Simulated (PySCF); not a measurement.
# One shape, several levels: AlH5O (Al(H2O)H3)

We compute a comparison of 6 runs (BCCD(T)/STO-3G, CCSDT(Q)/STO-3G, QCISD(T)/STO-3G, CISD/STO-3G, CCSD(T)/STO-3G, FCI/STO-3G) of AlH5O (Al(H2O)H3). The job is set up through a Python script.

The results are computed with PySCF 2.14.0.

**1. The structure to begin with**

AlH5O has 7 atoms, charge 0, and is taken as a singlet. SMILES: `[H][Al]([H])([H])<-[OH2]`. The Al1–O2 distance was set to 5.294 Å, away from the relaxed value. At this shape the atoms don't form one bonded unit as the SMILES string has it.

Bond lengths: O2–H3 0.965 Å, O2–H4 0.964 Å, Al1–H5 1.572 Å, Al1–H6 1.570 Å, Al1–H7 1.574 Å. Angles: H3–O2–H4 111.4°, H5–Al1–H6 117.6°, H5–Al1–H7 120.1°, H6–Al1–H7 117.8°.

**2. The energy at BCCD(T)/STO-3G (run 1)**

Input file calc.py:

```python
from pyscf import gto, cc
from pyscf.cc.bccd import bccd_kernel_

system = gto.Mole()
system.atom = '''
Al     0.151767    -0.245864    -4.274665
O     -0.024940     0.038110     1.009060
H     -0.734700    -0.319470     1.555830
H      0.587960     0.568180     1.531290
H      1.720797    -0.222664    -4.375055
H     -0.622143     1.063226    -4.666195
H     -0.624353    -1.611734    -4.366925
'''
system.basis = 'sto-3g'
system.verbose = 4
system.max_memory = 1860
system.charge = 0
system.build()

calc0 = system.RHF()
calc0.conv_tol = 1e-10
calc0.kernel()
if not calc0.converged:
    calc0 = calc0.newton().run(calc0.mo_coeff, calc0.mo_occ)

mycc = cc.CCSD(calc0, frozen=6).run()
mycc = bccd_kernel_(mycc, diis=True)
e_t = mycc.ccsd_t()
e_tot = mycc.e_tot + e_t
print('E(%s) = %.9f' % ('BCCD(T)', e_tot))
```

On the command line:

```bash
$ OMP_NUM_THREADS=1 python calc.py
```

Standard output:

```text
PySCF version 2.14.0

[... 57 lines left out ...]
converged SCF energy = -315.672298436535
[... 12 lines left out ...]
Init t2, MP2 energy = -315.742724276021  E_corr(MP2) -0.0704258394853938
[... 10 lines left out ...]
CCSD converged
[... 23 lines left out ...]
CCSD converged
[... 21 lines left out ...]
CCSD converged
[... 3 lines left out ...]
******** <class 'pyscf.cc.ccsd.CCSD'> ********
CC2 = 0
CCSD nocc = 7, nmo = 13
frozen orbitals 6
max_cycle = 50
direct = 0
conv_tol = 1e-07
conv_tol_normt = 1e-05
diis_space = 6
diis_start_cycle = 0
diis_start_energy_diff = 1e+09
Init E_corr(CCSD) = -0.103142008969849
cycle = 1  E_corr(CCSD) = -0.103147092499733  dE = -5.08352988e-06  norm(t1,t2) = 8.41336e-05
cycle = 2  E_corr(CCSD) = -0.103146262260798  dE = 8.30238935e-07  norm(t1,t2) = 1.49291e-05
cycle = 3  E_corr(CCSD) = -0.103145574205156  dE = 6.88055642e-07  norm(t1,t2) = 3.77165e-06
cycle = 4  E_corr(CCSD) = -0.103145347165227  dE = 2.27039928e-07  norm(t1,t2) = 7.41378e-07
cycle = 5  E_corr(CCSD) = -0.103145340321007  dE = 6.84422045e-09  norm(t1,t2) = 1.62992e-07
CCSD converged
E(CCSD) = -315.7746364756794  E_corr = -0.1031453403210066
BCC iter:    2  E:    -315.774636475679  dE:    2.446e-07  |t1|:    2.436e-06
CCSD(T) correction = -0.000508677461905351
E(BCCD(T)) = -315.775145153
```

Run time: 1.4 s. Hardware: 1 thread of Arm Neoverse V1, shared host; peak memory 0.12 GiB.

**3. A single-point energy at CCSDT(Q)/STO-3G (run 2)**

Input file mol.xyz:

```xyz
7
AlH5O
Al     0.151767    -0.245864    -4.274665
O     -0.024940     0.038110     1.009060
H     -0.734700    -0.319470     1.555830
H      0.587960     0.568180     1.531290
H      1.720797    -0.222664    -4.375055
H     -0.622143     1.063226    -4.666195
H     -0.624353    -1.611734    -4.366925
```

Input file calc.py:

```python
from pyscf import gto, scf, cc

mol = gto.M(
    atom='mol.xyz',
    basis='sto-3g',
    verbose=3,
    max_memory=1860,
)

mf = scf.RHF(mol)
mf.conv_tol = 1e-10
mf.kernel()
if not mf.converged:
    mf = mf.newton().run(mf.mo_coeff, mf.mo_occ)

mycc = cc.CCSDT(mf, frozen=6)
mycc.kernel()
e_bracket, e_q = mycc.ccsdt_q()
energy = mycc.e_tot + e_q
print('Final energy', energy)
```

On the command line:

```bash
$ OMP_NUM_THREADS=1 python calc.py
```

Standard output:

```text
converged SCF energy = -315.672298436535
_make_eris_incore_RCCSDT

WARN: A large `blksize` is being used, which may cause large memory consumption
      for storing contraction intermediates. If memory is sufficient, consider using
      `pyscf.cc.rccsdt_highm.RCCSDT` instead.

RCCSDT converged
E(RCCSDT) = -315.7753894056293   E_corr = -0.1030909690940154
E_corr(same-spin) = -0.00217843438121956
E_corr(oppo-spin) = -0.100912534712796
_make_eris_incore_RCCSDT
Final energy -315.7754113364045
```

It took 1.7 s on 1 thread of Arm Neoverse V1, shared host; peak memory 0.11 GiB.

Runs 3 to 5 aren't shown in full; the table further down has their settings and results.

**4. The energy at FCI/STO-3G (run 6)**

Input file input.py:

```python
from pyscf import gto, scf, mcscf
from pyscf import fci

system = gto.Mole()
system.atom = '''
Al     0.286798    -0.464616    -8.077946
O     -0.047130     0.072017     1.906847
H     -1.388382    -0.603711     2.940093
H      1.111083     1.073705     2.893719
H      3.251835    -0.420774    -8.267656
H     -1.175680     2.009206    -8.817831
H     -1.179856    -3.045736    -8.252292
'''
system.max_memory = 1860
system.verbose = 4
system.basis = 'sto-3g'
system.spin = 0
system.unit = 'bohr'
system.build()

mf = scf.RHF(system)
mf.conv_tol = 1e-10
mf.kernel()
if not mf.converged:
    mf = mf.newton().run(mf.mo_coeff, mf.mo_occ)

cas = mcscf.CASCI(mf, mf.mo_coeff.shape[-1] - 6, (system.nelec[0] - 6, system.nelec[1] - 6))  # full CI above the frozen core
cas.fcisolver = fci.direct_spin0.FCI(system)  # even spin states alone
cas.kernel()
print('<S^2> = %.4f' % cas.fcisolver.spin_square(cas.ci, cas.ncas, cas.nelecas)[0])
etot = cas.e_tot
print(f'total energy: {etot:.8f} hartree')
```

On the command line:

```bash
$ OMP_NUM_THREADS=1 python input.py
```

Standard output:

```text
PySCF version 2.14.0

[... 57 lines left out ...]
converged SCF energy = -315.672298456036
[... 1 line left out ...]
******** <class 'pyscf.mcscf.casci.CASCI'> ********
CAS (7e+7e, 13o), ncore = 6, nvir = 0
natorb = False
canonicalization = True
sorting_mo_energy = False
******** <class 'pyscf.fci.direct_spin0.FCISolver'> ********
max. cycles = 100
conv_tol = 1e-10
davidson only = False
linear dependence = 1e-14
level shift = 0.001
max iter space = 12
nroots = 1
pspace_size = 400
spin = None
Density matrix diagonal elements [1.99172185 1.97411365 1.9761905  1.98248813 1.99822864 1.96719749
 1.96726445 0.01220329 0.03630745 0.02783506 0.02053047 0.02030635
 0.02561266]
CASCI converged
CASCI E = -315.775421599116  E(CI) = -35.1173640665862  S^2 = 0.0000000
<S^2> = 0.0000
total energy: -315.77542160 hartree
```

It took 36 s on 1 thread of Arm Neoverse V1, shared host; peak memory 0.71 GiB.

**5. Overview of the runs**

| run | level | energy (Eh) | correlation energy (mEh) | wall time |
| --- | --- | --- | --- | --- |
| 1 | BCCD(T)/STO-3G | -315.775145 | -102.8 | 1.4 s |
| 2 | CCSDT(Q)/STO-3G | -315.775411 | -103.1 | 1.7 s |
| 3 | QCISD(T)/STO-3G | -315.775185 | -102.9 | 0.99 s |
| 4 | CISD/STO-3G | -315.769823 | -97.5 | 0.87 s |
| 5 | CCSD(T)/STO-3G | -315.775153 | -102.9 | 0.9 s |
| 6 | FCI/STO-3G | -315.775422 | -103.1 | 36 s |

**6. Outcome**

| quantity | value |
| --- | --- |
| run 6: total energy | -315.77542 Eh |
| run 6: dipole moment (Hartree–Fock density) | 2.82 D |
| run 6: HOMO energy (Hartree–Fock orbitals) | -8.94 eV |
| run 6: LUMO energy (Hartree–Fock orbitals) | 8.41 eV |
| run 6: HOMO–LUMO gap (Hartree–Fock orbitals) | 17.35 eV |
| run 6: correlation energy (6 core orbitals frozen) | -103.1 mEh |

Against full CI in this basis: BCCD(T) +0.3 mEh; CCSDT(Q) +0.0 mEh; QCISD(T) +0.2 mEh; CISD +5.6 mEh; CCSD(T) +0.3 mEh. In runs 1, 2, 3, 4, 5, 6 the basis is minimal, so dipoles, gaps and forces are rough. All runs together took 42 s, the longest 36 s.
